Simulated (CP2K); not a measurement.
**SiNH3 (SMILES N[SiH]): GFN1-xTB**

Aim: the energy difference between two shapes of SiNH3 at GFN1-xTB, from 2 runs. 

Program for the calculation: CP2K 2026.2.

2 further runs of the same task are left out: 2 set aside as unsound or not needed.

### 1 The molecule

The species is SiNH3 (5 atoms), meant as a singlet with charge 0. SMILES: `N[SiH]`. The shape is that of a GFN2-xTB optimisation. This is one conformer, not always the lowest.

Bond lengths: N1–Si2 1.713 Å, N1–H3 1.011 Å, N1–H4 1.006 Å, Si2–H5 1.494 Å. Angles: N1–Si2–H5 96.3°, Si2–N1–H3 126.2°, Si2–N1–H4 122.7°, H3–N1–H4 111.2°.

### 2 Energy and gradient at GFN1-xTB

Input file molecule.xyz:

```xyz
5

N     -0.298680    -0.469270     0.122940
Si     0.005450     1.195020     0.389730
H      0.189070    -1.067540    -0.529200
H     -1.009510    -0.977570     0.620720
H      1.113660     1.319360    -0.604190
```

Input file molecule.inp:

```
&GLOBAL
 PROJECT_NAME molecule
 RUN_TYPE ENERGY_FORCE
 PRINT_LEVEL MEDIUM
&END GLOBAL

&FORCE_EVAL
 METHOD QUICKSTEP
 &DFT
  CHARGE 0
  MULTIPLICITY 1
  &QS
   METHOD XTB
   EPS_DEFAULT 1.0E-10
   &XTB
    GFN_TYPE 1
    CHECK_ATOMIC_CHARGES F
   &END XTB
  &END QS
  &POISSON
   PERIODIC NONE
   POISSON_SOLVER ANALYTIC
  &END POISSON
  &SCF
   SCF_GUESS ATOMIC
   EPS_SCF 1.0E-06
   MAX_SCF 100
   &DIAGONALIZATION
    ALGORITHM STANDARD
   &END DIAGONALIZATION
   &MIXING
    METHOD BROYDEN_MIXING
    ALPHA 0.2
    NBUFFER 8
   &END MIXING
  &END SCF
  &PRINT
   &MOMENTS
    PERIODIC F
    REFERENCE COM
    MAX_MOMENT 1
   &END MOMENTS
   &MO ON
    ENERGIES T
    OCCUPATION_NUMBERS T
    NDIGITS 6
    &EACH
     QS_SCF 0
    &END EACH
    ADD_LAST NUMERIC
   &END MO
   &HIRSHFELD OFF
   &END HIRSHFELD
  &END PRINT
 &END DFT
 &SUBSYS
  &CELL
   ABC [angstrom] 10.1 10.4 9.2
   PERIODIC NONE
  &END CELL
  &TOPOLOGY
   COORD_FILE_NAME molecule.xyz
   COORD_FILE_FORMAT XYZ
   &CENTER_COORDINATES
   &END CENTER_COORDINATES
  &END TOPOLOGY
 &END SUBSYS
 &PRINT
  &FORCES ON
  &END FORCES
 &END PRINT
&END FORCE_EVAL
```

Run with:

```
OMP_NUM_THREADS=1 cp2k.psmp -i molecule.inp > molecule.out 2>&1
```

Log:

```text
CP2K| version string:                                       CP2K version 2026.2
[...]
 GLOBAL| Method name                                                        CP2K
[...]
 GLOBAL| Run type                                                   ENERGY_FORCE
[...]
                             - Atoms:                                          5
[...]
                             - Spherical basis functions:                     19
[...]
 Number of electrons:                                                         12
[...]
     1 NoMix/Diag. 0.20E+00    0.0     0.37495757        -6.6038299064 -6.60E+00
[...]
    28 Broy./Diag. 0.20E+00    0.0     0.00000065        -6.6354154364 -7.60E-07
  *** SCF run converged in    28 steps ***
[...]
 TB_DIPOLE| Moment [Debye]         -0.71971258      -0.56452551       0.48874530
 TB_DIPOLE| Derivative [a.u.]       0.00000000       0.00000000       0.00000000
[...]
 ENERGY| Total FORCE_EVAL ( QS ) energy [hartree]             -6.635415606571804
 FORCES| Atomic forces [hartree/bohr]
 FORCES|   Atom     x               y               z               |f|
 FORCES|      1  5.18842440E-03  3.86420036E-05 -4.74495480E-03   7.03106229E-03
 FORCES|      2 -2.54790623E-03  1.03979446E-02  5.80328731E-03   1.21773241E-02
 FORCES|      3 -3.22447119E-03 -2.91274346E-03  2.02190015E-03   4.79263697E-03
 FORCES|      4  3.36228609E-05 -3.55153109E-03 -1.24287395E-03   3.76287646E-03
 FORCES|      5  5.50330157E-04 -3.97231207E-03 -1.83735871E-03   4.41112384E-03
 FORCES| Sum    -2.07082615E-17 -2.51534904E-17  3.14418630E-17
 FORCES| Total atomic force                                       4.52782610E-17
[...]
```

Run time: 1.4 s. Hardware: 1 thread of AMD EPYC 7R43 (Zen 3), shared host; peak memory 0.19 GiB.

### 3 The distorted shape at the same level

Input file molecule.xyz:

```xyz
5

N     -0.344466    -0.416018     0.010105
Si    -0.197757     1.096647     0.387802
H      0.124003    -1.135728    -0.373986
H     -1.048653    -1.064855     0.618219
H      1.079689     1.265768    -0.611606
```

Input file calc.inp:

```
&GLOBAL
 PROJECT calc
 RUN_TYPE ENERGY_FORCE
 PRINT_LEVEL MEDIUM
&END GLOBAL

&FORCE_EVAL
 METHOD Quickstep
 &DFT
  CHARGE 0
  MULTIPLICITY 1
  &QS
   METHOD XTB
   EPS_DEFAULT 1.0E-10
   &XTB
    GFN_TYPE 1
    CHECK_ATOMIC_CHARGES F
   &END XTB
  &END QS
  &POISSON
   PERIODIC NONE
   POISSON_SOLVER ANALYTIC
  &END POISSON
  &SCF
   SCF_GUESS ATOMIC
   EPS_SCF 1.0E-06
   MAX_SCF 100
   &DIAGONALIZATION
    ALGORITHM STANDARD
   &END DIAGONALIZATION
   &MIXING
    METHOD BROYDEN_MIXING
    ALPHA 0.2
    NBUFFER 8
   &END MIXING
  &END SCF
  &PRINT
   &MOMENTS
    PERIODIC F
    REFERENCE COM
    MAX_MOMENT 1
   &END MOMENTS
   &MO ON
    ENERGIES T
    OCCUPATION_NUMBERS T
    NDIGITS 6
    &EACH
     QS_SCF 0
    &END EACH
    ADD_LAST NUMERIC
   &END MO
   &HIRSHFELD OFF
   &END HIRSHFELD
  &END PRINT
 &END DFT
 &SUBSYS
  &CELL
   ABC [angstrom] 10.1 10.4 9.2
   PERIODIC NONE
  &END CELL
  &TOPOLOGY
   COORD_FILE_NAME molecule.xyz
   COORD_FILE_FORMAT XYZ
   &CENTER_COORDINATES
   &END CENTER_COORDINATES
  &END TOPOLOGY
 &END SUBSYS
 &PRINT
  &FORCES ON
  &END FORCES
 &END PRINT
&END FORCE_EVAL
```

Run with:

```
OMP_NUM_THREADS=1 cp2k.psmp calc.inp > calc.out
```

Log:

```text
CP2K| version string:                                       CP2K version 2026.2
[...]
 GLOBAL| Method name                                                        CP2K
[...]
 GLOBAL| Run type                                                   ENERGY_FORCE
[...]
                             - Atoms:                                          5
[...]
                             - Spherical basis functions:                     19
[...]
 Number of electrons:                                                         12
[...]
     1 NoMix/Diag. 0.20E+00    0.0     0.30700925        -6.5702936913 -6.57E+00
[...]
    26 Broy./Diag. 0.20E+00    0.0     0.00000062        -6.5991928439  1.18E-06
  *** SCF run converged in    26 steps ***
[...]
 TB_DIPOLE| Moment [Debye]         -1.00142217      -1.19502022       0.87825375
 TB_DIPOLE| Derivative [a.u.]       0.00000000       0.00000000       0.00000000
[...]
 ENERGY| Total FORCE_EVAL ( QS ) energy [hartree]             -6.599192820029730
 FORCES| Atomic forces [hartree/bohr]
 FORCES|   Atom     x               y               z               |f|
 FORCES|      1 -8.73779533E-02 -1.17603039E-01  4.94536761E-02   1.54631975E-01
 FORCES|      2  3.32459309E-02  1.21081321E-01  8.58394605E-03   1.25855720E-01
 FORCES|      3  4.48946801E-02 -4.63078681E-02 -4.23710398E-02   7.71703050E-02
 FORCES|      4  2.76972160E-02  4.13954204E-02 -3.03216475E-02   5.83105386E-02
 FORCES|      5 -1.84598736E-02  1.43416622E-03  1.46550651E-02   2.36134432E-02
 FORCES| Sum     3.46944695E-18  1.91036423E-16  6.07153217E-17
 FORCES| Total atomic force                                       2.00482673E-16
[...]
```

It took 1.5 s on 1 thread of AMD EPYC 7R43 (Zen 3), shared host; peak memory 0.19 GiB.

### 4 What came out

Level: GFN1-xTB.

| quantity | value |
| --- | --- |
| first shape: total energy | -6.63542 Eh |
| first shape: dipole moment (from atomic charges alone) | 1.04 D |
| first shape: HOMO energy | -9.63 eV |
| first shape: dispersion energy | -2.48 kJ/mol |
| first shape: largest force on an atom | 0.626 eV/Å |
| distorted shape: total energy | -6.59919 Eh |
| distorted shape: dipole moment (from atomic charges alone) | 1.79 D |
| distorted shape: HOMO energy | -9.55 eV |
| distorted shape: dispersion energy | -2.50 kJ/mol |
| distorted shape: largest force on an atom | 7.951 eV/Å |
| energy change with the atoms displaced | 0.986 eV |

What this shows: With the atoms displaced the energy rises by 0.99 eV (95.1 kJ/mol). The first shape isn't relaxed at this level, so the change isn't measured from a minimum. The largest force (first shape) is 0.63 eV/Å: the shape isn't a stationary point for this species at this level. The dipole (first shape) comes from point charges on the atoms alone, without atomic dipoles, so it is partial. The dipole (distorted shape) comes from point charges on the atoms alone, without atomic dipoles, so it is partial.
